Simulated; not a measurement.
Input:

Input:
```yaml
crystal:
  periodic: [false, false, false]
  atoms:
    - {symbol: O, position_ang: [0.04506196, -0.76326742, -0.00033480]}
    - {symbol: C, position_ang: [0.02554004, 0.62401008, 0.00008452]}
    - {symbol: C, position_ang: [1.39881450, -1.38514142, -0.00460205]}
    - {symbol: C, position_ang: [-1.41891819, 1.12299125, 0.00459498]}
    - {symbol: H, position_ang: [0.56425370, 1.02806812, 0.88086636]}
    - {symbol: H, position_ang: [0.55890179, 1.02852619, -0.88373893]}
    - {symbol: H, position_ang: [1.91752030, -0.92164996, -0.88283989]}
    - {symbol: H, position_ang: [1.92283869, -0.92210516, 0.87071378]}
    - {symbol: H, position_ang: [-1.94842248, 0.75240963, -0.87706723]}
    - {symbol: H, position_ang: [-1.94306535, 0.75195111, 0.88926030]}
    - {symbol: H, position_ang: [-1.46514037, 2.21777999, 0.00501936]}
basis:
  gaussian:
    orbitals: def2-TZVPD
hamiltonian:
  xc: {name: wB97M-V}
total_charge: -1
output: {forces: true}
```

Problem. What final total energy does it print?

Solution. -193.64984 Eh (wB97M-V/def2-TZVPD). The basis has 214 functions. The run takes roughly 25 core-seconds.
